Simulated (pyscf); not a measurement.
F–MoH(F)(F)(F)–S–SiH₃ → F–Mo(F)(F)(F)=S + silane (SiH₄), an elimination (singlet surface; S–Si, H–Mo broken, H–Si formed). Optimised with ωB97X-D3(BJ)/def2-SVP in PySCF. Energies in kJ/mol from the reactant's lowest minimum found.

Small-basis levels: PySCF, no dispersion term, spherical d functions. AM1 to PM7: differences of heats of formation from MOPAC, which are fitted to 298 K values and so differ in kind from electronic energies by zero-point and thermal terms. Cost: rough CPU time at the saddle relative to B3LYP/6-31G*+LANL2DZ, from one job on a shared machine.

```
level                   barrier  reaction energy        cost
----------------------  -------  ---------------  ----------
HF/6-31G*+LANL2DZ         167.9           -110.0         0.2
MP2/6-31G*+LANL2DZ         81.7           -209.8         0.2
BP86/6-31G*+LANL2DZ        96.3            -89.0           2
PBE/6-31G*+LANL2DZ         93.9            -79.5           2
PBE/def2-SVP               79.2            -73.4           2
B3LYP/def2-SVP             97.5            -96.3           1
PM6                       125.5            +13.7           –
ωB97M-D3(BJ)/def2-TZVP    100.2            -63.0           –
```

Against the last row the barrier runs from -20.9 (PBE/def2-SVP) to +67.7 kJ/mol (HF/6-31G*+LANL2DZ). ωB97M-D3(BJ)/def2-TZVP has limits of its own. This is the saddle that the search found; another between the same sides may lie lower. In the def2 sets elements past Kr carry core potentials, without spin-orbit coupling.
